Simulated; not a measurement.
C2H3O2, charge -1, singlet, at the geometry of the source list (a gas-phase anion, which may not be bound at this level). Base run: SVWN5/6-31G**.

Input for the program:
Input:
```yaml
crystal:
  periodic: [false, false, false]
  atoms:
    - {symbol: C, position_ang: [-1.05528800, -0.06733800, 0.00000000]}
    - {symbol: O, position_ang: [-0.83509800, -1.26168100, 0.00000000]}
    - {symbol: O, position_ang: [-0.12407900, 0.90336900, 0.00000000]}
    - {symbol: H, position_ang: [-2.05243900, 0.39112600, 0.00000000]}
    - {symbol: C, position_ang: [1.23282000, 0.41381500, 0.00000000]}
    - {symbol: H, position_ang: [1.41704200, -0.18964400, 0.88939700]}
    - {symbol: H, position_ang: [1.41704200, -0.18964400, -0.88939700]}
basis:
  gaussian:
    orbitals: 6-31G__.json
hamiltonian:
  xc: {name: SVWN5}
total_charge: -1
```
The basis file holds 6-31G** in the JSON format of the Basis Set Exchange.

The base run was repeated with changes; each row names its change, and settings that it needs were set with it.

| change | ΔE vs base (mEh) |
|---|---|
| base | 0.000 |
| final_grid = 10, 20, 41 | 0.000 |
| accuracy = high | 0.001 |
| lower_state_search = off | 0.000 |
| lower_state_search = full | 0.000 |
| lower_state_search = light | 0.000 |
| nuclear_model = gaussian | 0.031 |
| point_charge = charge:0.5 position_ang:-2.4027, 2.3331, -3.8321 | -47.240 |
| fitting.mean_field = def2-universal-JKFIT | ___ |
| point_charge = charge:1.0 position_ang:1.9126, 3.2675, 3.4011 | -114.3 |
| forces = on | 0.000 |

Q: Fill in the missing entries.

A: 
- fitting.mean_field = def2-universal-JKFIT, ΔE vs base (mEh): -0.066

A gas-phase anion may not be bound at this level; its values then depend on the basis.
